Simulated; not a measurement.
The gradient vanishes at this geometry of SiH4.

```xyz
5

Si     0.0000     0.0000     0.0000
H      1.5523     0.0000     0.0000
H      0.0000     1.5523     0.0000
H     -1.5523     0.0000     0.0000
H      0.0000    -1.5523     0.0000
```
Charge 0, spin multiplicity 1.

### Question
Is this stationary point a minimum or a saddle point for PBE/def2-TZVP, restricted as run? Give the evidence from the Hessian.

### Answer
First-order saddle, 2883i cm⁻¹. Modes (cm⁻¹): 2883i, 957, 1141, 1141, 1388, 1707, 1859, 1859, 1935. The lowest imaginary mode moves mainly H2, H3, H4, H5. Stepping along it and relaxing lowers the energy by 87.6 kcal/mol: the bonds are kept, in a shape that is tetrahedral (that point against this one: H–Si 1.49 against 1.55 Å; sorted bond angles differing by up to 70°), and the point group is then Td (minimum). At the square-planar (D4h) point the imaginary mode moves the hydrogens out of the plane, alternately up and down. Its wavenumber is unusually large, though the stability check finds the restricted solution there to be a minimum with respect to the orbitals.
